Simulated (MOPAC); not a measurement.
# C2H3O (acetyl radical) at PM7

What is the vertical ionisation energy of C2H3O (acetyl radical) at PM7? 

Program for the calculation: MOPAC 23.2.5.

9 further runs of the same task are left out: 1 that didn't finish, 8 set aside as unsound or not needed.

### 1 Starting point

C2H3O: 6 atoms, total charge 0, spin state doublet. As SMILES, `C[C]=O`. The shape was relaxed beforehand at PM7.

Bond lengths: C1–C2 1.453 Å, C2–O3 1.164 Å, C1–H4 1.104 Å, C1–H5 1.102 Å, C1–H6 1.104 Å. Angles: C1–C2–O3 141.6°, C2–C1–H4 110.8°, C2–C1–H5 113.2°, C2–C1–H6 110.8°, H4–C1–H5 107.7°, H4–C1–H6 106.3°, H5–C1–H6 107.7°.

### 2 Vibrational wavenumbers at PM7

Input file input.mop:

```
PM7 DOUBLET FORCE THERMO UHF AUX(PRECISION=6) T=10M THREADS=1
C2H3O charge 0

C     -0.168639 1     0.357534 1    -0.250168 1
C     -0.010448 1    -0.880154 1     0.493945 1
O      0.781585 1    -1.494911 1     1.084691 1
H     -0.966364 1     0.981378 1     0.190524 1
H      0.750815 1     0.963607 1    -0.284163 1
H     -0.474810 1     0.152816 1    -1.291382 1
```

Started as:

```
$ mopac input.mop
```

input.out:

```text
MOPAC v23.2.5
PM7 CALCULATION RESULTS
[...]
           Empirical Formula: C2 H3 O  =     6 atoms
      MOLECULAR POINT GROUP   :   Cs
[...]
 DIPOLE           X         Y         Z       TOTAL
 POINT-CHG.    -2.618    -1.195    -0.003     2.878
 HYBRID        -0.129     0.882    -0.000     0.891
 SUM           -2.747    -0.313    -0.003     2.765
          GRADIENT NORM =   0.04154
[...]
         ENERGY IS NOT MEANINGFULL. ZERO POINT ENERGY PRINTED
[...]
 FREQUENCY           -82.93         C 1 -- H 6         +33.6% (-99.9%)      2.0%
[...]
 FREQUENCY           397.94         C 1 -- C 2         +31.6% (126.4%)      0.6%
[...]
 FREQUENCY          2048.64         C 2 -- O 3         +68.3% ( 98.6%)     99.8%
[...]
 FREQUENCY          2663.35         C 1 -- H 5         +69.9% ( 86.2%)     99.7%
[...]
 FREQUENCY          2664.36         C 1 -- H 6         +49.5% ( 72.4%)     98.4%
[...]
 FREQUENCY          2775.79         C 1 -- H 4         +35.7% ( 57.3%)     96.1%
[...]
   TEMP. (K)   PARTITION FUNCTION   H.O.F.    ENTHALPY  HEAT CAPACITY ENTROPY
                                   KCAL/MOL   CAL/MOLE    CAL/K/MOL  CAL/K/MOL
 298.00  VIB.     0.3653D+01                   764.1474     4.9838     5.1388
         ROT.     0.8879D+04                   888.2803     2.9808    21.0473
         INT.     0.3244D+05                  1652.4277     7.9646    26.1862
         TRA.     0.2730D+27                  1480.4672     4.9680    37.2032
         TOT.                      -18.971    3132.8949    12.9326    63.3893
 200.00  VIB.     0.2366D+01                   366.4827     3.2388     3.5437
         ROT.     0.4882D+04                   596.1613     2.9808    19.8587
[...]
           FORCE CONSTANT IN CARTESIAN COORDINATES (Millidynes/A)
    ATOM   CHEMICAL       X               Y               Z
   NUMBER   SYMBOL  FORCE CONSTANT  FORCE CONSTANT  FORCE CONSTANT
      1       C        7.742618        6.102540        5.593889
      2       C       14.998938        7.347785        0.511408
      3       O       10.397063        6.232911        0.013991
      4       H        1.192573        1.309064        2.739444
      5       H        1.312736        3.452845        0.533098
      6       H        1.192947        1.306724        2.741410
[...]
 * JOB ENDED NORMALLY *
[...]
```

Wall time 0.12 s (1 thread of Arm Neoverse N1, shared host).

### 3 The singlet cation: the energy at PM7

Input file calc.mop:

```
PM7 CHARGE=1 1SCF DISP AUX(PRECISION=6) THREADS=1
C2H3O

C     -0.168639 +1     0.357534 +1    -0.250168 +1
C     -0.010448 +1    -0.880154 +1     0.493945 +1
O      0.781585 +1    -1.494911 +1     1.084691 +1
H     -0.966364 +1     0.981378 +1     0.190524 +1
H      0.750815 +1     0.963607 +1    -0.284163 +1
H     -0.474810 +1     0.152816 +1    -1.291382 +1
```

Started as:

```
$ mopac calc.mop
```

calc.out (excerpt; [...] marks lines left out):

```text
MOPAC v23.2.5
PM7 CALCULATION RESULTS
[...]
           Empirical Formula: C2 H3 O  =     6 atoms
      MOLECULAR POINT GROUP   :   Cs
[...]
     SCF FIELD WAS ACHIEVED
[...]
                              SUM =        171.28263 KCAL/MOL = FINAL HEAT OF FORMATION
          TOTAL ENERGY            =       -572.27474 EV
          ELECTRONIC ENERGY       =      -1364.96676 EV
          CORE-CORE REPULSION     =        792.69202 EV
          COSMO AREA              =         79.35 SQUARE ANGSTROMS
          COSMO VOLUME            =         60.87 CUBIC ANGSTROMS
          IONIZATION POTENTIAL    =         20.228776 EV
          HOMO LUMO ENERGIES (EV) =        -20.229 -7.869
          NO. OF FILLED LEVELS    =          8
          MOLECULAR WEIGHT        =         43.0451         POINT GROUP:  Cs
[...]
                             CARTESIAN COORDINATES
   1    C       -0.168639000     0.357534000    -0.250168000
   2    C       -0.010448000    -0.880154000     0.493945000
   3    O        0.781585000    -1.494911000     1.084691000
   4    H       -0.966364000     0.981378000     0.190524000
   5    H        0.750815000     0.963607000    -0.284163000
   6    H       -0.474810000     0.152816000    -1.291382000
           Empirical Formula: C2 H3 O  =     6 atoms
      MOLECULAR POINT GROUP   :   Cs
[...]
              NET ATOMIC CHARGES AND DIPOLE CONTRIBUTIONS
  ATOM NO.   TYPE          CHARGE      No. of ELECS.   s-Pop       p-Pop
    1          C          -0.448464        4.4485     1.06520     3.38326
    2          C           0.582106        3.4179     1.25360     2.16429
    3          O           0.094777        5.9052     1.88155     4.02367
    4          H           0.254053        0.7459     0.74595
    5          H           0.263273        0.7367     0.73673
    6          H           0.254255        0.7457     0.74575
 DIPOLE           X         Y         Z       TOTAL
 POINT-CHG.    -1.197     1.825    -1.398     2.592
 HYBRID         0.024    -0.601     0.344     0.693
 SUM           -1.174     1.224    -1.053     1.996
[...]
 * JOB ENDED NORMALLY *
[...]
```

Wall time 0.04 s (1 thread of Arm Neoverse N1, shared host).

### 4 Results

At PM7:

```
                                          quantity                 value
                     run 2, PM7: heat of formation        -19.0 kcal/mol
            run 2, PM7: lowest harmonic wavenumber  83i cm⁻¹ (imaginary)
           run 2, PM7: highest harmonic wavenumber             2776 cm⁻¹
                      singlet cation: total energy          -21.03071 Eh
                       singlet cation: HOMO energy             -20.23 eV
                       singlet cation: LUMO energy              -7.87 eV
                     singlet cation: HOMO–LUMO gap              12.36 eV
                 singlet cation: dispersion energy          -0.25 kJ/mol
                 singlet cation: heat of formation        171.3 kcal/mol
vertical ionisation energy (to the singlet cation)              8.250 eV
```

In words: Removing an electron at fixed nuclei costs 8.25 eV (796 kJ/mol). 1 mode is imaginary (lowest 83i cm⁻¹): a first-order saddle point.
